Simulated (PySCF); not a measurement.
# CISD/STO-6G run of PHF2 (difluorophosphine)

Aim: the energy change on altering one bond length of PHF2 (difluorophosphine) at CISD/STO-6G, from 2 runs. The job is set up through a Python script.

Program for the calculation: PySCF 2.14.0.

12 further runs of the same task are left out: 6 that didn't finish, 6 set aside as unsound or not needed.

**1. The structure to begin with**

PHF2 has 4 atoms, charge 0, and is taken as a singlet. As SMILES, `FPF`. The coordinates come from a GFN2-xTB relaxation.

Bond lengths: F1–P2 1.617 Å, P2–F3 1.617 Å, P2–H4 1.418 Å. Angles: F1–P2–F3 94.7°, F1–P2–H4 92.6°, F3–P2–H4 92.6°.

**2. The energy at CISD/STO-6G**

calc.py reads:

```python
# difluorophosphine
from pyscf import gto, ci

mol = gto.Mole()
mol.atom = [
    ('F', (1.200700, 0.603880, -0.244050)),
    ('P', (-0.020800, -0.433020, -0.460000)),
    ('F', (-1.177160, 0.665480, -0.195640)),
    ('H', (-0.002740, -0.836340, 0.899690)),
]
mol.verbose = 3
mol.max_memory = 1860
mol.basis = 'sto-6g'
mol.build()

mf = mol.RHF()
mf.conv_tol = 1e-10
mf.kernel()
if not mf.converged:
    mf = mf.newton().run(mf.mo_coeff, mf.mo_occ)

cisd = ci.CISD(mf, frozen=7)
cisd.kernel()
e_tot = cisd.e_tot
print('E = %.10f Eh' % e_tot)
```

Started as:

```
$ OMP_NUM_THREADS=1 python calc.py
```

The program printed:

```text
converged SCF energy = -538.028027775634
E(RCISD) = -538.1128113996222  E_corr = -0.0847836239881512
E = -538.1128113996 Eh
```

Run time: 0.76 s. Hardware: 1 thread of Arm Neoverse V2, shared host; peak memory 0.12 GiB.

**3. The distorted shape, same level**

run.py reads:

```python
from pyscf import gto, scf, ci

mol = gto.M(
    atom='F 2.666474 1.848138 0.015085; P -0.020800 -0.433020 -0.460000; F -1.177160 0.665480 -0.195640; H -0.002740 -0.836340 0.899690',
    charge=0,
    max_memory=1860,
    basis='sto-6g',
    verbose=4,
)

mf = scf.RHF(mol)
mf.conv_tol = 1e-10
mf.kernel()
if not mf.converged:
    mf = mf.newton().run(mf.mo_coeff, mf.mo_occ)

cisd = ci.CISD(mf, frozen=7)
cisd.kernel()
energy = cisd.e_tot
print('E = %.10f Eh' % energy)
```

Started as:

```
$ OMP_NUM_THREADS=1 python run.py
```

The program printed:

```text
PySCF version 2.14.0

[INPUT] num. atoms = 4
[INPUT] num. electrons = 34
[INPUT] charge = 0
[INPUT] spin (= nelec alpha-beta = 2S) = 0
[INPUT] symmetry False subgroup None
[INPUT] Mole.unit = angstrom
[INPUT] Symbol           X                Y                Z      unit          X                Y                Z       unit  Magmom
[INPUT]  1 F      2.666474000000   1.848138000000   0.015085000000 AA    5.038905578273   3.492474660401   0.028506518589 Bohr   0.0
[INPUT]  2 P     -0.020800000000  -0.433020000000  -0.460000000000 AA   -0.039306303391  -0.818289206459  -0.869274017300 Bohr   0.0
[INPUT]  3 F     -1.177160000000   0.665480000000  -0.195640000000 AA   -2.224510004793   1.257574941376  -0.369706019010 Bohr   0.0
[INPUT]  4 H     -0.002740000000  -0.836340000000   0.899690000000 AA   -0.005177849581  -1.580453547019   1.700167697010 Bohr   0.0

nuclear repulsion = 83.9044629035191
number of shells = 12
number of NR pGTOs = 120
number of NR cGTOs = 20
basis = sto-6g
ecp = {}

[... 26 lines left out ...]
WARN: HOMO 0.0645842438027571 == LUMO 0.064638271329028
[... 33 lines left out ...]
SCF not converged.
SCF energy = -537.684722270983
[... 1 line left out ...]
******** <class 'pyscf.soscf.newton_ah.SecondOrderRHF'> ********
method = SecondOrderRHF
initial guess = minao
damping factor = 0
level_shift factor = 0
DIIS = <class 'pyscf.scf.diis.CDIIS'>
diis_start_cycle = 1
diis_space = 8
diis_damp = 0
SCF conv_tol = 1e-10
SCF conv_tol_grad = None
SCF max_cycles = 50
direct_scf = True
direct_scf_tol = 1e-13
******** <class 'pyscf.scf.hf.RHF'> Newton solver flags ********
SCF tol = 1e-10
conv_tol_grad = None
max. SCF cycles = 50
direct_scf = True
direct_scf_tol = 1e-13
max_cycle_inner = 12
max_stepsize = 0.05
ah_start_tol = 1e+09
ah_level_shift = 0
ah_conv_tol = 1e-12
ah_lindep = 1e-14
ah_start_cycle = 1
ah_max_cycle = 40
ah_grad_trust_region = 2.5
kf_interval = 4
kf_trust_region = 5
canonicalization = True
Set conv_tol_grad to 1e-05
  HOMO = -0.13117347507813  LUMO = 0.0362767113835334  gap/eV = 4.55655
Initial guess E= -537.684722270983  |g|= 2.18494e-06
macro= 0  E= -537.684722270989  delta_E= -5.91172e-12  |g|= 2.18494e-06  1 KF 2 JK
Canonicalize SCF orbitals
macro X = 1  E=-537.684722270989  |g|= 2.18494e-06  total 2 KF 4 JK
converged SCF energy = -537.684722270989

******** <class 'pyscf.ci.cisd.RCISD'> ********
CISD nocc = 10, nmo = 13
frozen orbitals 7
max_cycle = 50
direct = 0
conv_tol = 1e-09
max_cycle = 50
max_space = 12
lindep = 0
nroots = 1
Init t2, MP2 energy = -0.293429280485861
RCISD converged
E(RCISD) = -537.9805368640613  E_corr = -0.2958145930723426
E = -537.9805368641 Eh
```

Wall time 0.84 s (1 thread of Arm Neoverse V2, shared host); peak memory 0.12 GiB.

**4. Results**

At CISD/STO-6G, 7 core orbitals frozen:

| quantity | value |
| --- | --- |
| first shape: total energy | -538.11281 Eh |
| first shape: dipole moment (Hartree–Fock density) | 1.45 D |
| first shape: HOMO energy (Hartree–Fock orbitals) | -8.45 eV |
| first shape: LUMO energy (Hartree–Fock orbitals) | 10.78 eV |
| first shape: HOMO–LUMO gap (Hartree–Fock orbitals) | 19.23 eV |
| first shape: correlation energy (7 core orbitals frozen) | -84.8 mEh |
| distorted shape: total energy | -537.98054 Eh |
| distorted shape: dipole moment (Hartree–Fock density) | 3.78 D |
| distorted shape: HOMO energy (Hartree–Fock orbitals) | -3.57 eV |
| distorted shape: LUMO energy (Hartree–Fock orbitals) | 0.99 eV |
| distorted shape: HOMO–LUMO gap (Hartree–Fock orbitals) | 4.56 eV |
| distorted shape: correlation energy (7 core orbitals frozen) | -295.8 mEh |
| energy change with the F1–P2 bond stretched from 1.617 to 3.557 Å | 3.599 eV |

**Reading.** One bond (distorted shape) is far stretched, which a spin-restricted single reference describes badly; a broken-symmetry solution may lie lower. With the F1–P2 bond stretched from 1.617 to 3.557 Å the energy rises by 3.60 eV (83 kcal/mol). The first shape isn't relaxed at this level, so the change isn't measured from a minimum. A restricted reference can't describe the breaking bond well at this length. The minimal basis adds a large error of its own. Mulliken charges (first shape) of the mean-field density run from -0.30 on F1 to +0.75 on P2; they depend strongly on the basis. Mulliken charges (distorted shape) of the mean-field density run from -0.26 on F3 to +0.60 on P2.
